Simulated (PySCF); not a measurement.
Gas-phase reaction: 3 C₂H₄ ⇌ 2 CH₃ + C₄H₆ (cyclic)

Computed with PySCF and rigid-rotor harmonic-oscillator thermochemistry at 1 bar. 'Table' is the NASA 1993 thermochemical table (part measured, part estimated). † marks an energy on the PBE0/def2-TZVP geometry and frequencies. MP2 and CCSD(T) freeze the core. Open shells (unrestricted): CH₃ (multiplicity 2); the rest are closed-shell singlets. B3LYP is the form with VWN-RPA correlation. MP2 isn't extrapolated to the basis-set limit; its ΔH°(298 K) is 267.2 kJ in def2-SVP and 281.1 kJ in def2-TZVPP. CCSD(T) isn't extrapolated to the basis-set limit; its ΔH°(298 K) is 281.8 kJ in def2-SVP and 289.3 kJ in def2-TZVPP. The harmonic model lacks anharmonicity and excited electronic states, which grow with temperature; levels with a mode under 35 cm⁻¹ are left out. The table's entry may be an old estimate for C₄H₆ (cyclic) (not checked at source).

log10 K (1 bar standard state):

```csv
T (K),table,B3LYP/def2-TZVP†,BLYP/def2-TZVP†,CCSD(T)/def2-TZVPP†,HF/def2-TZVP†,MP2/def2-TZVPP†
500,-30.9,-31.5,-33.3,-30.4,-21.7,-29.6
800,-19.3,-19.6,-20.7,-18.9,-13.4,-18.4
1000,-15.4,-15.6,-16.5,-15.0,-10.7,-14.6
1400,-10.9,-11.0,-11.6,-10.6,-7.5,-10.3
1600,-9.5,-9.5,-10.1,-9.2,-6.5,-8.9
```
Ten kJ in ΔG° is worth 1.04 decades in K at 500 K and 0.33 at 1600 K.
